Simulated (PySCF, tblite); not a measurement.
**C₃H₆, a complex of two parts: NMR shifts, interaction energy, infrared bands, spin-spin couplings and core binding energies**

Aim: the NMR shifts, interaction energy, infrared bands, spin-spin couplings and core binding energies of `C` with `C#C`.

Computed with tblite 0.8.0 and PySCF 2.14.0; each step states its level. No surroundings beyond the atoms listed, unless a continuum is named. Atoms count from 0, parts from 1.

### 1 Starting point

9 atoms, charge 0, multiplicity 1; geometry: rigid parts in contact. Parts: 1 = atoms 0–4, `C`, charge 0; 2 = atoms 5–8, `C#C`, charge 0.

### 2 Bringing the parts together with GFN2-xTB

The job: settings as JSON, then the geometry in Å.

```
{"job": {"kind": "dock", "xc": "GFN2-xTB", "basis": "xTB"}, "charge": 0, "multiplicity": 1, "parts": [{"atoms": "0-4", "charge": 0, "multiplicity": 1}, {"atoms": "5-8", "charge": 0, "multiplicity": 1}]}
C     -0.000040    -0.000150     0.000010
H     -0.583457    -0.812732    -0.412782
H     -0.461587     0.943854    -0.258836
H      0.042195    -0.097623     1.076797
H      1.002889    -0.033349    -0.405189
C     -2.100825     3.183709    -0.865563
C     -1.748380     2.942510     0.249101
H     -2.410672     3.395939    -1.845751
H     -1.438482     2.730251     1.229265
```

Level: GFN2-xTB search for minima from random contacts, gas phase.

Run with:

```
$ OMP_NUM_THREADS=1 python cluster_run.py task.json out
```

One launch serves the whole session: the jobs run in the order shown.

Output:

```text
step      E/eV     max force
  0    -255.31275    0.069
  1    -255.31281    0.142
  2    -255.31307    0.069
  3    -255.31371    0.099
  4    -255.31421    0.112
  5    -255.31481    0.081
  6    -255.31555    0.091
  7    -255.31663    0.105
  8    -255.31817    0.171
  9    -255.32009    0.187
 10    -255.32173    0.127
 11    -255.32273    0.070
 12    -255.32355    0.091
 13    -255.32440    0.124
 14    -255.32512    0.106
 15    -255.32558    0.048
 16    -255.32578    0.036
 17    -255.32588    0.025
 18    -255.32594    0.022
 19    -255.32596    0.011

distinct minima (kcal/mol above the one taken): 0.00 0.16
by PBE0-D3(BJ)/def2-SVP single points: 0.00 0.10
binding energy -0.669 kcal/mol
```

The steps of the relaxation:

```tsv
step	energy from step 0 (eV)	largest force (eV/Å)
0	0.0000	0.0689
1	-0.0001	0.1421
2	-0.0003	0.0691
3	-0.0010	0.0991
4	-0.0015	0.1123
5	-0.0021	0.0811
6	-0.0028	0.0907
7	-0.0039	0.1050
8	-0.0054	0.1705
9	-0.0073	0.1878
10	-0.0090	0.1267
11	-0.0100	0.0700
12	-0.0108	0.0913
13	-0.0117	0.1246
14	-0.0124	0.1064
15	-0.0128	0.0479
16	-0.0130	0.0364
17	-0.0131	0.0254
18	-0.0132	0.0224
19	-0.0132	0.0112
```

Close pairs (by a distance rule), those that changed most:

```tsv
bond	before (Å)	after (Å)	change (Å)
C0–H2	1.082	1.083	+0.001
C0–H3	1.082	1.082	+0.000
C5–H7	1.050	1.049	-0.000
C5–C6	1.194	1.194	+0.000
C6–H8	1.050	1.050	-0.000
C0–H1	1.082	1.082	-0.000
C0–H4	1.082	1.082	-0.000
```

Contacts between the parts in the structure taken on (a selection, picked against the atoms' radii; other short pairs can be missing):

```tsv
atoms	distance (Å)	kind (by distance and angle)	angle (°)
H2···C6	2.80	inside the van der Waals sum	–
```

Minima and a leading contact of each: 0.00 kcal/mol, H2···C6 2.80 Å (inside the van der Waals sum); 0.17 kcal/mol, C0···C5 3.74 Å (at van der Waals distance).

### 3 Geometry optimisation at PBE0-D3(BJ)/def2-TZVPD

The job: settings as JSON, then the geometry in Å.

```
{"job": {"xc": "PBE0", "basis": "def2-TZVPD", "d3": "d3bj", "grid": 2, "kind": "geom", "shake": 0.01}, "charge": 0, "multiplicity": 1, "parts": [{"atoms": "0-4", "charge": 0, "multiplicity": 1}, {"atoms": "5-8", "charge": 0, "multiplicity": 1}]}
C      0.087049    -0.137847    -0.018152
H     -0.509771    -0.952448    -0.407874
H     -0.413110     0.812865    -0.348688
H      0.117269    -0.153811     1.055414
H      1.076279    -0.171411    -0.411478
C     -2.167292     3.297341    -0.852648
C     -1.843425     3.116717     0.289571
H     -2.419482     3.448009    -1.857883
H     -1.581627     2.969847     1.310241
```

Output:

```text
step   0  E = -117.73196335  max force = 0.024704
step   1  E = -117.73375031  max force = 0.005876
step   2  E = -117.73381481  max force = 0.000812
step   3  E = -117.73381916  max force = 0.000420
optimisation converged
```

Run time: 35 s. Hardware: 1 thread of Arm Neoverse V1, shared host; peak memory 0.64 GiB.

Along the way:

```tsv
step	energy from step 0 (eV)	largest force component (eV/Å)
0	0.0000	1.2703
1	-0.0486	0.3022
2	-0.0504	0.0418
3	-0.0505	0.0216
```

Close pairs (by a distance rule), those that changed most:

```tsv
bond	before (Å)	after (Å)	change (Å)
C0–H2	1.124	1.090	-0.034
C0–H4	1.065	1.090	+0.025
C5–H7	1.047	1.065	+0.018
C0–H3	1.074	1.090	+0.016
C0–H1	1.082	1.090	+0.007
C5–C6	1.201	1.197	-0.004
C6–H8	1.064	1.065	+0.001
```

The next job starts from the end point, and lists it.

```tsv
at the end point	value
point group (found at 0.08 Å tolerance)	C1
rotational constants (GHz, main isotopes)	31.831, 2.925, 2.725
dipole moment (D)	0.10
```

Contacts at the end point (a selection, picked against the atoms' radii; other short pairs can be missing):

```tsv
atoms	distance (Å)	kind (by distance and angle)	angle (°)
H2···C6	2.99	at van der Waals distance	–
```

Against the parts relaxed at this level the binding energy is -0.68 kcal/mol, without counterpoise.

### 4 NMR shieldings: PBE0/pcSseg-2

The job: settings as JSON, then the geometry in Å.

```
{"job": {"kind": "nmr", "xc": "PBE0", "basis": "pcSseg-2"}, "charge": 0, "multiplicity": 1, "parts": [{"atoms": "0-4", "charge": 0, "multiplicity": 1}, {"atoms": "5-8", "charge": 0, "multiplicity": 1}]}
C      0.119808    -0.199086    -0.024871
H     -0.457358    -1.046303    -0.394722
H     -0.350856     0.729833    -0.346029
H      0.153721    -0.233969     1.064124
H      1.134342    -0.251635    -0.419415
C     -2.198576     3.373987    -0.853558
C     -1.904960     3.202633     0.294526
H     -2.467040     3.529383    -1.872180
H     -1.634940     3.044717     1.312416
```

Method: GIAO PBE0/pcSseg-2 NMR shielding, non-relativistic, gas phase.

Output:

```text
coarse grid: 6984 points
cycle   1  E = -117.6830835037  dE = -6.606e-02  |g| = 4.346e-01  |ddm| = 1.841e+00
cycle   2  E = -117.6846783294  dE = -1.595e-03  |g| = 4.193e-01  |ddm| = 5.508e-01
cycle   3  E = -117.7301346365  dE = -4.546e-02  |g| = 2.134e-02  |ddm| = 3.152e-01
cycle   4  E = -117.7302159750  dE = -8.134e-05  |g| = 1.081e-02  |ddm| = 1.891e-02
cycle   5  E = -117.7302407636  dE = -2.479e-05  |g| = 4.000e-03  |ddm| = 9.589e-03
cycle   6  E = -117.7302436839  dE = -2.920e-06  |g| = 2.091e-03  |ddm| = 3.858e-03
final grid: 65856 points
cycle   7  E = -117.7330441465  dE = -5.721e-05  |g| = 7.181e-03  |ddm| = 4.073e-02
cycle   8  E = -117.7330263153  dE =  1.783e-05  |g| = 1.106e-02  |ddm| = 1.128e-02
cycle   9  E = -117.7330553770  dE = -2.906e-05  |g| = 2.599e-03  |ddm| = 7.843e-03
cycle  10  E = -117.7330570756  dE = -1.699e-06  |g| = 1.783e-04  |ddm| = 1.760e-03
cycle  11  E = -117.7330570826  dE = -7.005e-09  |g| = 6.110e-05  |ddm| = 2.206e-04
cycle  12  E = -117.7330570835  dE = -9.764e-10  |g| = 1.046e-05  |ddm| = 6.708e-05
converged SCF energy = -117.7330570835

GIAO shielding tensors (ppm)
atom      isotropic    diamagn.    paramagn.     s11        s22        s33       span
  0 C      191.018     246.988     -55.970    189.726    190.751    192.576      2.850
  1 H       31.326      32.368      -1.042     27.843     28.470     37.665      9.822
  2 H       30.815      35.112      -4.297     26.324     26.710     39.411     13.087
  3 H       31.442      32.687      -1.245     27.930     28.949     37.448      9.517
  4 H       31.338      32.207      -0.869     27.873     28.331     37.811      9.937
  5 C      107.873     261.119    -153.246     22.980     23.760    276.879    253.899
  6 C      107.747     261.996    -154.249     20.895     24.187    278.160    257.265
  7 H       30.196      31.434      -1.237     24.855     25.317     40.418     15.563
  8 H       30.245      31.683      -1.438     24.584     26.110     40.042     15.458

== part 1 alone, relaxed ==
coarse grid: 3568 points
cycle   1  E = -40.4546818984  dE = -1.879e-01  |g| = 2.813e-01  |ddm| = 1.166e+00
cycle   2  E = -40.4511989091  dE =  3.483e-03  |g| = 3.056e-01  |ddm| = 3.106e-01
cycle   3  E = -40.4752408942  dE = -2.404e-02  |g| = 1.862e-03  |ddm| = 1.553e-01
cycle   4  E = -40.4752417651  dE = -8.709e-07  |g| = 1.783e-04  |ddm| = 2.514e-03
final grid: 32696 points
cycle   5  E = -40.4756845408  dE = -3.252e-05  |g| = 4.522e-03  |ddm| = 1.279e-02
cycle   6  E = -40.4756836602  dE =  8.806e-07  |g| = 4.903e-03  |ddm| = 4.625e-03
cycle   7  E = -40.4756895479  dE = -5.888e-06  |g| = 3.447e-05  |ddm| = 2.398e-03
cycle   8  E = -40.4756895483  dE = -3.619e-10  |g| = 7.734e-06  |ddm| = 5.516e-05
converged SCF energy = -40.4756895483

GIAO shielding tensors (ppm)
atom      isotropic    diamagn.    paramagn.     s11        s22        s33       span
  0 C      191.667     244.004     -52.337    191.667    191.667    191.667      0.001
  1 H       31.312      29.981       1.331     28.112     28.112     37.713      9.601
  2 H       31.312      29.980       1.332     28.112     28.112     37.713      9.601
  3 H       31.312      29.980       1.332     28.112     28.112     37.713      9.601
  4 H       31.312      29.980       1.332     28.112     28.112     37.713      9.601

== part 2 alone, relaxed ==
coarse grid: 3416 points
cycle   1  E = -77.2278133111  dE =  1.201e-01  |g| = 3.334e-01  |ddm| = 1.422e+00
cycle   2  E = -77.2322885607  dE = -4.475e-03  |g| = 2.937e-01  |ddm| = 4.472e-01
cycle   3  E = -77.2548735341  dE = -2.258e-02  |g| = 1.524e-02  |ddm| = 2.783e-01
cycle   4  E = -77.2549354280  dE = -6.189e-05  |g| = 1.879e-03  |ddm| = 3.045e-02
cycle   5  E = -77.2549360799  dE = -6.519e-07  |g| = 5.532e-05  |ddm| = 3.582e-03
final grid: 33160 points
cycle   6  E = -77.2570701161  dE = -2.649e-05  |g| = 3.089e-03  |ddm| = 3.491e-02
cycle   7  E = -77.2570706852  dE = -5.691e-07  |g| = 2.771e-03  |ddm| = 6.638e-03
cycle   8  E = -77.2570727371  dE = -2.052e-06  |g| = 1.115e-04  |ddm| = 3.096e-03
cycle   9  E = -77.2570727381  dE = -1.090e-09  |g| = 5.945e-05  |ddm| = 1.401e-04
cycle  10  E = -77.2570727385  dE = -3.194e-10  |g| = 4.685e-05  |ddm| = 6.564e-05
cycle  11  E = -77.2570727390  dE = -5.517e-10  |g| = 5.272e-07  |ddm| = 2.946e-05
converged SCF energy = -77.2570727390

GIAO shielding tensors (ppm)
atom      isotropic    diamagn.    paramagn.     s11        s22        s33       span
  0 C      108.699     261.403    -152.704     23.313     23.314    279.471    256.157
  1 C      108.699     261.403    -152.704     23.313     23.313    279.471    256.158
  2 H       30.259      31.514      -1.254     25.112     25.112     40.554     15.442
  3 H       30.259      31.513      -1.254     25.112     25.112     40.554     15.442
```

It took 17 s on 1 thread of Arm Neoverse V1, shared host; peak memory 0.81 GiB.

No reference compound was run at this level, so shieldings alone are listed.

```tsv
atoms	environment	σ (ppm)
C6	carbon bonded to C, H	107.7
C5	carbon bonded to C, H	107.9
C0	carbon bonded to 4 H	191.0
H7	hydrogen on a carbon bonded to C	30.20
H8	hydrogen on a carbon bonded to C	30.25
H2	hydrogen on a carbon	30.82
H1	hydrogen on a carbon	31.33
H4	hydrogen on a carbon	31.34
H3	hydrogen on a carbon	31.44
```

The run also stored atomic charges by several schemes (e):

```tsv
atoms	Mulliken	IAO	Hirshfeld	ESP fit
C0	-0.13	-0.61	-0.18	-0.66
C5	-0.05	-0.21	-0.09	-0.29
C6	-0.06	-0.21	-0.09	-0.28
```

Mayer bond orders: C5–C6 2.73.

Against the parts alone, each relaxed by itself:

```tsv
atom	σ alone (ppm)	σ in the cluster	shift on binding (ppm)
C6	108.70	107.75	+0.95
C5	108.70	107.87	+0.83
C0	191.67	191.02	+0.65
H8	30.26	30.25	+0.01
H1	31.31	31.33	-0.01
H2	31.31	30.82	+0.50
H3	31.31	31.44	-0.13
H7	30.26	30.20	+0.06
H4	31.31	31.34	-0.03
```

(Continued in part 2 of 4.)
